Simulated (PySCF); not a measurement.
Structure problem from calculated spectra and properties.

Formula: C6H8.

- Rotational structure: rotational constants A, B, C: 12.484, 1.435, 1.357 GHz [GFN2-xTB]
- 1H NMR: chemical shifts (computed TMS as zero) by class: 6.12 (1 H), 5.33 (1 H), 5.25 (1 H), 3.00 (2 H), 1.96 (3 H) ppm [GIAO PBE0/pcSseg-1]
- 13C NMR: chemical shifts (computed TMS as zero) by class: 144.2 (1 C), 121.7 (1 C), 84.0 (1 C), 82.9 (1 C), 28.7 (1 C), 4.8 (1 C) ppm [GIAO PBE0/pcSseg-1]
- Dipole: 0.37 D [PBE0/def2-SVPD]
- UV, strongest line: among the 6 lowest singlet transitions: S2 at 6.37 eV (195 nm, f = 0.077) [TDDFT PBE0/def2-SVPD]
- Polarisability: 73.0 au [PBE0/def2-SVPD]

The electronic properties come from PySCF, for the isolated species, density fitting. Levels stand in brackets. NMR shifts are as computed; neighbouring signals can stand in another order in a measured spectrum. Geometry: GFN2-xTB, one conformer, isolated molecule. NMR values are class means; diastereotopic atoms form classes of their own.

Problem. What is the compound? Reason from the data.

Solution. Numbering: `[CH2:1]=[CH:2][CH2:3][C:4]#[C:5][CH3:6]`. Its formula, C6H8, gives 3 degrees of unsaturation: 0 rings and 3 π bonds in the structure found. 6 carbons fall into 6 classes; from least to most shielded: alkene CH carbon [C2] (144.2 ppm), terminal =CH2 carbon [C1] (121.7 ppm), alkyne carbon [C5] (84.0 ppm), alkyne carbon [C4] (82.9 ppm), allylic carbon [C3] (28.7 ppm), propargylic carbon [C6] (4.8 ppm). Hydrogen classes from least to most shielded: 1 H on an alkene CH carbon, C2 (6.12 ppm), 1 H on a terminal =CH2 carbon, C1 (5.33 ppm), 1 H on a terminal =CH2 carbon, C1 (5.25 ppm), 2 H on an allylic carbon, C3 (3.00 ppm), 3 H on a propargylic carbon, C6 (1.96 ppm). The optimised geometry has point group C1 and is an asymmetric top. Structure: `C(CC#CC)=C` (1-hexen-4-yne). Computed isomers that give other values at the same levels: `C=C[C@@H]1CC1=C` (13C chemical shifts (computed TMS as zero) by class: 149.5 (1 C), 144.3 (1 C), 119.2 (1 C), 111.1 (1 C), 25.9 (1 C), 13.7 (1 C) ppm); `C#CC1CCC1` (13C chemical shifts (computed TMS as zero) by class: 93.9 (1 C), 76.9 (1 C), 29.9 (2 C), 23.7 (1 C), 17.9 (1 C) ppm); `C=C=CC(=C)C` (13C chemical shifts (computed TMS as zero) by class: 224.3 (1 C), 146.5 (1 C), 119.9 (1 C), 102.5 (1 C), 81.9 (1 C), 23.4 (1 C) ppm). The assignments are read from this structure; whether some other isomer fits the data as well wasn't checked.

Shape of the structure used: `[CH2:1]=[CH:2][CH2:3][C:4]#[C:5][CH3:6]`: C1–C2–C3–C4 -119°.

Wall-clock times with 14 atoms in the input: PBE0/pcSseg-1 NMR shielding (4 runs), 13 to 20 s each; TDDFT PBE0/def2-SVPD, 18 s. They ran on one thread of Intel Xeon Platinum 8488C or Intel Xeon at 2.6 GHz (where recorded). This isn't a like-for-like benchmark. Some hosts were shared, so the times are rough.
